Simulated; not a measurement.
# Molecular dynamics of C$_{2}$H$_{6}$NO, charge +1

Input:

```yaml
crystal:
  periodic: [false, false, false]
  atoms:
    - { symbol: C, position_ang: [0.251352, 1.821737, -0.662084] }
    - { symbol: O, position_ang: [-0.294475, 1.004191, 0.191133] }
    - { symbol: C, position_ang: [0.07594, -0.758106, -0.082383] }
    - { symbol: "N", position_ang: [-0.421006, -1.498181, 0.962125] }
    - { symbol: H, position_ang: [0.054823, 2.927418, -0.548592] }
    - { symbol: H, position_ang: [0.912804, 1.475061, -1.510342] }
    - { symbol: H, position_ang: [-0.464358, -0.873271, -1.053693] }
    - { symbol: H, position_ang: [1.189481, -0.684707, -0.134751] }
    - { symbol: H, position_ang: [0.125587, -1.61669, 1.854106] }
    - { symbol: H, position_ang: [-1.430147, -1.797472, 0.984491] }
total_charge: 1
magnetization:
  spin_polarized: true
basis:
  gaussian: { orbitals: STO-3G }
hamiltonian:
  xc: blyp
  dispersion: d4
md:
  timestep: 0.5
  n_steps: 100
  ensemble: nve
  temperature: 400.0
  initial_velocities: maxwell_boltzmann
  seed: 635641
```

Run as:

```bash
$ dft run input.yaml --threads 1 --pin off --max-ram 2048MiB --backend cpu --events-out ev --progress --plain --runs-dir out
```

It starts from a relaxed structure.

Output, in part (step lines, the closing report, with atoms numbered from 0):

```
md step     0: t =     0.00 fs  T =   400.0 K  F+E_penalty+E_count = -5625.71932235 eV  E_kin = 0.413632 eV  conserved = -5625.30569035 eV  (26 SCF iters)
[... lines left out ...]
Total energy: -5625.55630961 eV, -206.7353812391 hartree
Atom 0 at     0.214548     1.831063    -0.693196 Å, force    -0.138524     1.058840    -0.003474 eV/Å
Atom 1 at    -0.237366     1.010196     0.212536 Å, force     0.187616    -0.497510    -0.138677 eV/Å
Atom 2 at     0.094186    -0.745847    -0.059909 Å, force    -0.388761    -0.670995    -0.473939 eV/Å
Atom 3 at    -0.439367    -1.535143     0.953789 Å, force    -0.160931     0.530831     0.195903 eV/Å
Atom 4 at    -0.044522     2.944788    -0.512042 Å, force     0.338717    -0.808670    -0.326857 eV/Å
Atom 5 at     0.821575     1.543234    -1.621829 Å, force    -0.293627    -0.027232     0.477254 eV/Å
Atom 6 at    -0.435915    -0.895085    -1.038969 Å, force    -0.079551     0.119323     0.199125 eV/Å
Atom 7 at     1.193158    -0.789550    -0.197981 Å, force     0.511244     0.481006     0.444189 eV/Å
Atom 8 at    -0.108137    -1.477643     1.963703 Å, force     0.320707    -0.096382    -0.470954 eV/Å
Atom 9 at    -1.468130    -1.734290     0.877404 Å, force    -0.296890    -0.089211     0.097430 eV/Å
Dipole moment:     0.030873     0.174034    -0.153192 e Å
```

The steps, from the saved trajectory:

| time (fs) | T (K) | potential energy less start (eV) | conserved less start (meV/atom) |
| --- | --- | --- | --- |
| 0.0 | 400 | 0.000 | 0.00 |
| 1.5 | 326 | 0.077 | 0.12 |
| 3.0 | 239 | 0.168 | 0.18 |
| 4.5 | 204 | 0.204 | 0.08 |
| 6.0 | 122 | 0.289 | 0.16 |
| 7.5 | 76 | 0.337 | 0.23 |
| 9.0 | 143 | 0.267 | 0.13 |
| 10.5 | 213 | 0.194 | 0.05 |
| 12.0 | 204 | 0.204 | 0.16 |
| 13.5 | 219 | 0.189 | 0.13 |
| 15.0 | 229 | 0.177 | 0.05 |
| 16.5 | 154 | 0.256 | 0.15 |
| 18.0 | 103 | 0.309 | 0.21 |
| 19.5 | 141 | 0.269 | 0.13 |
| 21.0 | 180 | 0.228 | 0.09 |
| 22.5 | 187 | 0.222 | 0.18 |
| 24.0 | 251 | 0.155 | 0.10 |
| 25.5 | 292 | 0.112 | 0.05 |
| 27.0 | 240 | 0.167 | 0.15 |
| 28.5 | 199 | 0.209 | 0.17 |
| 30.0 | 199 | 0.209 | 0.10 |
| 31.5 | 171 | 0.238 | 0.13 |
| 33.0 | 154 | 0.257 | 0.21 |
| 34.5 | 224 | 0.183 | 0.10 |
| 36.0 | 270 | 0.135 | 0.08 |
| 37.5 | 262 | 0.144 | 0.15 |
| 39.0 | 263 | 0.142 | 0.11 |
| 40.5 | 232 | 0.175 | 0.08 |
| 42.0 | 150 | 0.260 | 0.16 |
| 43.5 | 107 | 0.305 | 0.19 |
| 45.0 | 134 | 0.276 | 0.10 |
| 46.5 | 149 | 0.261 | 0.15 |
| 48.0 | 185 | 0.224 | 0.15 |
| 49.5 | 236 | 0.170 | 0.08 |

The run went to its last step. The conserved energy stayed within 0.23 meV per atom of its start (net change 0.083 meV per atom), so the integration is sound. A run of 0.05 ps of so small a system gives no equilibrium averages. Limits of this set-up: minimal basis, the dipole of an ion depends on the origin.

The same pairs are bonded in the first frame and the last. Pairs count as bonded within 1.25 times the sum of covalent radii (0.12 Å more for H–H).

Last frame:

```xyz
10
Properties=species:S:1:pos:R:3
C 0.214 1.831 -0.693
O -0.237 1.010 0.212
C 0.094 -0.746 -0.060
N -0.439 -1.535 0.954
H -0.044 2.945 -0.512
H 0.822 1.543 -1.622
H -0.436 -0.895 -1.039
H 1.193 -0.790 -0.198
H -0.108 -1.478 1.964
H -1.468 -1.734 0.877
```

Time of the run: 2.7 min on 1 thread of Arm Neoverse V2 (shared host), peak memory 0.11 GiB.
